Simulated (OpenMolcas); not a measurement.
**C2H5B (SMILES B[C]C): a chain of runs**

Wanted: a series of 14 runs (UHF/pc-1, CASSCF(6,7)/pc-1, PC-NEVPT2(6,7)/pc-1, CASPT2[IPEA 0](6,7)/pc-1, RASPT2(6,9)/pc-1, MC-PDFT[tPBE](6,7)/pc-1, MC-PDFT[tBLYP](6,7)/pc-1, CASPT2(6,7)/pc-1) of C2H5B. 

The calculation is run with OpenMolcas 26.06.

1 further run of the same task is left out (it didn't finish).

## (1) The molecule

The species is C2H5B (8 atoms), meant as a triplet with charge 0. As SMILES, `B[C]C`. Geometry: relaxed at GFN2-xTB.

Bond lengths: B1–C2 1.465 Å, C2–C3 1.439 Å, B1–H4 1.176 Å, B1–H5 1.183 Å, C3–H6 1.100 Å, C3–H7 1.096 Å, C3–H8 1.096 Å. Angles: B1–C2–C3 151.7°, C2–B1–H4 121.6°, C2–B1–H5 120.4°, C2–C3–H6 113.0°, C2–C3–H7 109.6°, C2–C3–H8 111.2°, H4–B1–H5 118.0°, H6–C3–H7 107.7°, H6–C3–H8 108.2°, H7–C3–H8 106.8°.

## (2) The energy at UHF/pc-1 (RICD fitting) (run 1)

geom.xyz reads:

```xyz
8

B     -0.914510     0.882590    -0.947350
C     -0.207300    -0.217660    -0.286340
C      0.690410    -0.725130     0.716830
H     -1.627420     0.694220    -1.863460
H     -0.781470     1.994140    -0.565440
H      0.887250    -0.003600     1.522990
H      1.651170    -0.979070     0.255000
H      0.301870    -1.645470     1.167750
```

step1.inp reads:

```
* C2H5B Hartree-Fock

&GATEWAY
 Coord=geom.xyz
 Basis=pc-1
 Group=NoSym
 RICD

&SEWARD

&SCF
 UHF
 Spin=3
 PrOrbitals=1 1
```

The run is started by

```
export MOLCAS_MEM=1860
pymolcas step1.inp > step1.log
```

The program printed:

```text
--- Start Module: gateway ---
[...]
--- Stop Module: gateway /rc=_RC_ALL_IS_WELL_ ---
--- Start Module: seward ---
[...]
      Basis functions           67
--- Stop Module: seward /rc=_RC_ALL_IS_WELL_ ---
--- Start Module: scf ---
[...]
       Convergence after  16 Iterations
[...]
::    Total SCF energy                               -103.2057100180
[...]
      Total spin, S                                     1.0057443264
[...]
      Total electronic charge=   22.000000
      Total            charge=   -0.000000
[...]
      Dipole Moment (debye):
      Origin of the operator (angstrom)=   -0.0958   -0.0384   -0.1184
                   X=  9.4344E-01               Y= -6.5807E-01               Z=  9.7424E-01           Total=  1.5074E+00
      Quadrupole Moment (debye*angstrom):
[...]
--- Stop Module: scf /rc=_RC_ALL_IS_WELL_ ---
[...]
```

It took 3.3 s on 1 thread of Arm Neoverse V1, shared host; peak memory 0.081 GiB.

## (3) The excited states at CASSCF(6,7)/pc-1 (RICD fitting, 5 states averaged) (run 2)

geom.xyz is that of step 2.

step2.input reads:

```
&GATEWAY
Coord=geom.xyz
Basis=pc-1
Group=NoSym
RICD
&SEWARD
&RASSCF
FileOrb=$CurrDir/step1.UnaOrb
Spin=3
Nactel=6 0 0
Inactive=8
Ras2=7
CIRoot=5 5 1
OrbListing=NoCore
OrbAppear=Compact
```

The run is started by

```
export MOLCAS_MEM=1860
pymolcas step2.input > step2.log
```

The program printed:

```text
--- Start Module: gateway ---
[...]
--- Stop Module: gateway /rc=_RC_ALL_IS_WELL_ ---
--- Start Module: seward ---
[...]
      Basis functions           67
--- Stop Module: seward /rc=_RC_ALL_IS_WELL_ ---
--- Start Module: rasscf ---
[...]
      Number of active orbitals                  7
[...]
      Spin quantum number                      1.0
[...]
      Active orbitals                            7
[...]
      Number of CSFs                           588
[...]
      Number of root(s) required                 5
[...]
      Convergence after 36 iterations
[...]
      printout of CI-coefficients larger than  0.05 for root  1
      energy=    -103.223556
      conf/sym  1111111     Coeff  Weight
             1  22uu000  -0.96008 0.92176
             3  u22u000  -0.11795 0.01391
             9  22u000u   0.19795 0.03918
            15  u22000u   0.07100 0.00504
           143  2uu0d0u   0.05311 0.00282
[...]
      Natural orbitals and occupation numbers for root  1
      sym 1:   1.981773   1.989438   1.001634   0.992903   0.013481   0.011897   0.008875
      Natural orbitals and occupation numbers for root  2
      sym 1:   1.517271   1.978828   0.479499   1.404971   0.017835   0.006805   0.594791
      Natural orbitals and occupation numbers for root  3
      sym 1:   1.399829   1.968976   0.603160   1.535527   0.017495   0.011120   0.463893
      Natural orbitals and occupation numbers for root  4
      sym 1:   1.975789   1.032661   0.972553   1.872639   0.006714   0.013072   0.126572
      Natural orbitals and occupation numbers for root  5
      sym 1:   1.830786   1.973856   1.127414   0.177391   0.020049   0.014696   0.855808
      ************************************************************************************************************************
      *                                                    Final results                                                     *
[...]
::    RASSCF root number  1 Total energy:   -103.22355626
::    RASSCF root number  2 Total energy:   -103.05603208
::    RASSCF root number  3 Total energy:   -103.03793010
::    RASSCF root number  4 Total energy:   -103.01986346
::    RASSCF root number  5 Total energy:   -102.99169875
[...]
      Total electronic charge=   22.000000
      Total            charge=   -0.000000
[...]
      Dipole Moment (debye):
      Origin of the operator (angstrom)=   -0.0958   -0.0384   -0.1184
                   X=  2.2346E+00               Y= -1.6425E+00               Z=  2.3488E+00           Total=  3.6343E+00
      Quadrupole Moment (debye*angstrom):
[...]
--- Stop Module: rasscf /rc=_RC_ALL_IS_WELL_ ---
[...]
```

Run time: 8.7 s. Hardware: 1 thread of Arm Neoverse V1, shared host; peak memory 0.084 GiB.

The roots found:

```csv
excited state,energy (eV)
1,4.559
2,5.051
3,5.543
4,6.309
```

Runs 3 to 13 aren't shown in full; the table further down has their settings and results.

## (4) A geometry optimisation at CASSCF(6,7)/pc-1 (RICD fitting) (run 14)

geom.xyz is that of step 3.

step14.inp reads:

```
* C2H5B CASSCF

&GATEWAY
  Coord
  geom.xyz
  Basis
  pc-1
  Group
  NoSym
  RICD
>>> COPY $CurrDir/step2.RasOrb $Project.RasOrb
>>> EXPORT MOLCAS_MAXITER=40
>>> Do While

&SEWARD

&RASSCF
  FileOrb
  $Project.RasOrb
  Spin
  3
  Nactel
  6 0 0
  Inactive
  8
  Ras2
  7
  OrbListing
  Nothing
  OrbAppear
  Compact

&SLAPAF
>>> EndDo
```

The run is started by

```
export MOLCAS_MEM=1860
pymolcas step14.inp > step14.log
```

The program printed:

```text
[...]
      Basis functions           67
[...]
      Number of active orbitals                  7
[...]
      Spin quantum number                      1.0
[...]
      Active orbitals                            7
[...]
      Number of CSFs                           588
[...]
      Number of root(s) required                 1
[...]
      Convergence after 21 iterations
[...]
      printout of CI-coefficients larger than  0.05 for root  1
      energy=    -103.236926
      conf/sym  1111111     Coeff  Weight
             1  22uu000   0.98795 0.97605
           195  uduuud0   0.05285 0.00279
      Natural orbitals and occupation numbers for root  1
      sym 1:   1.979498   1.983895   1.000472   0.994136   0.017258   0.015007   0.009735
      ************************************************************************************************************************
      *                                                    Final results                                                     *
[...]
::    RASSCF root number  1 Total energy:   -103.23692555
[...]
 Geometry is converged in  19 iterations to a Minimum Structure
*****************************************************************************************************************
*****************************************************************************************************************
++ Geometry section
********************************************************************************
  Geometrical information of the final structure
********************************************************************************
  NOTE: on convergence the final predicted structure will be printed here.
  This is not identical to the structure printed in the head of the output.
 *********************************************************
[...]
      Convergence after  4 iterations
[...]
      Natural orbitals and occupation numbers for root  1
      sym 1:   1.977378   1.982104   1.000305   0.993429   0.019431   0.016419   0.010933
      ************************************************************************************************************************
      *                                                    Final results                                                     *
[...]
::    RASSCF root number  1 Total energy:   -103.24300256
[...]
      Total electronic charge=   22.000000
      Total            charge=   -0.000000
[...]
      Dipole Moment (debye):
      Origin of the operator (angstrom)=   -0.0926   -0.0851   -0.1594
                   X=  8.9299E-01               Y= -5.4437E-01               Z=  1.0146E+00           Total=  1.4571E+00
      Quadrupole Moment (debye*angstrom):
[...]
```

Run time: 62 s. Hardware: 1 thread of Arm Neoverse V1, shared host; peak memory 0.084 GiB.

Step by step:

```csv
step,energy from the first frame kept (eV),largest force (eV/Å)
0,0.0000,1.5811
1,-0.1206,0.7367
2,-0.1614,0.1431
3,-0.1410,0.6917
4,-0.1638,0.0835
5,-0.1643,0.0351
6,-0.1647,0.0225
7,-0.1649,0.0152
8,-0.1651,0.0182
9,-0.1653,0.0224
10,-0.1653,0.0192
11,-0.1654,0.0165
12,-0.1653,0.0354
13,-0.1654,0.0022
14,-0.1654,0.0010
15,-0.1654,0.0006
16,-0.1654,0.0032
17,-0.1654,0.0010
18,-0.1654,0.0011
```

After the run. Bond lengths: B1–C2 1.535 Å, C2–C3 1.478 Å, B1–H4 1.191 Å, B1–H5 1.221 Å, C3–H6 1.088 Å, C3–H7 1.088 Å, C3–H8 1.088 Å. Angles: B1–C2–C3 139.0°, C2–B1–H4 121.0°, C2–B1–H5 119.1°, C2–C3–H6 111.6°, C2–C3–H7 110.7°, C2–C3–H8 110.7°, H4–B1–H5 119.9°, H6–C3–H7 108.2°, H6–C3–H8 108.2°, H7–C3–H8 107.3°.

## (5) The series

```csv
run,level,starting guess,task,partner,energy (Eh),dipole moment (D) of the reference,wall time
1,UHF/pc-1 (RICD fitting),–,energy,base,-103.205710,1.51,3.3 s
2,"CASSCF(6,7)/pc-1 (RICD fitting, 5 states averaged)",orbitals of step 1,excited,base,-103.223556,1.88,8.7 s
3,"PC-NEVPT2(6,7)/pc-1 (RICD fitting, pt2 variant QD-PC-NEVPT2, 5 states averaged)",orbitals of step 2,excited,base,-103.521129,1.88,8.4 s
4,"CASPT2[IPEA 0](6,7)/pc-1 (RICD fitting, ipea shift 0 Eh, pt2 variant SS)",orbitals of step 2,energy,C3–H8 2.74 Å,-103.418134,1.01,15 s
5,"RASPT2(6,9)/pc-1 (RICD fitting, ipea shift 0.25 Eh, pt2 variant SS, 5 states averaged)",orbitals of step 2,excited,base,not converged,–,2.6 min
6,"MC-PDFT[tPBE](6,7)/pc-1 (RICD fitting)",orbitals of step 2,gradient,base,-103.722720,1.69,13 s
7,"MC-PDFT[tBLYP](6,7)/pc-1 (RICD fitting)",orbitals of step 2,energy,rattled,-103.820318,1.74,5.4 s
8,"CASPT2[IPEA 0](6,7)/pc-1 (RICD fitting, fock type G2, ipea shift 0 Eh, pt2 variant XDW, 5 states averaged)",orbitals of step 2,excited,base,-103.526255,1.88,9.6 s
9,"CASPT2(6,7)/pc-1 (RICD fitting, ipea shift 0.25 Eh, pt2 variant MS, 5 states averaged, sigma2 shift 0.3)",orbitals of step 2,excited,base,-103.523960,1.88,9.3 s
10,"CASSCF(6,7)/pc-1 (RICD fitting, 5 states averaged)",orbitals of step 2,excited,base,-103.223555,1.88,3.9 s
11,"CASPT2(6,7)/pc-1 (RICD fitting, ipea shift 0.25 Eh, pt2 variant MS, 5 states averaged, sigma1 shift 0.2)",orbitals of step 2,excited,base,-103.523964,1.88,9.3 s
12,"CASPT2(6,7)/pc-1 (RICD fitting, ipea shift 0.25 Eh, pt2 variant RMS, 5 states averaged)",orbitals of step 2,excited,base,-103.523609,1.88,10 s
13,"CASSCF(6,7)/pc-1 (RICD fitting, PCM chlorobenzene, 5 states averaged)",orbitals of step 2,excited,base,-103.225270,2.04,9 s
14,"CASSCF(6,7)/pc-1 (RICD fitting)",orbitals of step 2,optimise,base,-103.243003,1.46,62 s
```

## (6) What came out

```
                                                quantity          value
       run 14, CASSCF(6,7)/pc-1: total energy at the end  -103.24300 Eh
run 14, CASSCF(6,7)/pc-1: dipole moment (CASSCF density)         1.46 D
        energy change from gas to solvent at fixed shape      -0.047 eV
```

The solvent model (PCM, chlorobenzene) lowers the energy by 0.05 eV (−1.1 kcal/mol) at the same shape. It holds the electrostatic part alone, without cavity or dispersion terms. All runs together took 5.4 min, the longest 2.6 min. 1 of the 14 runs did not end normally.
